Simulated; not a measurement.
The input, for the program:

```yaml
crystal:
  periodic: [false, false, false]
  atoms:
    - {symbol: Al, position_ang: [0.000000, 0.000000, 0.000000]}
    - {symbol: As, position_ang: [0.000000, 0.000000, 2.491200]}
basis:
  gaussian: {orbitals: def2-SVPD}
total_charge: 1
magnetization: {spin_polarized: false, initial_magnetization: 1}
hamiltonian: {xc: pbe0}
correlation: {method: sc_nevpt2, electrons: outside_noble_gas, active_space: {window: {electrons: 3, orbitals: 3}}}
accuracy: high
```

```sh
$ dft run in.yaml --threads 1 --pin off --events-out ev --progress --plain --max-ram 2393MiB
```

Task: How does this run end?

Result: Refused. The input was made wrong on purpose (active space on a functional), so the run isn't a sound calculation of what was asked.
```
Error: invalid value for `correlation.active_space`: it starts from restricted Hartree–Fock orbitals; set hamiltonian.xc: hf without magnetization.spin_polarized
```

Timing: the run behind this (2 atoms in its input) lasted 0.03 s of wall time on one thread of Intel Xeon 6975P-C. The host was shared with other jobs. The program was a development build.
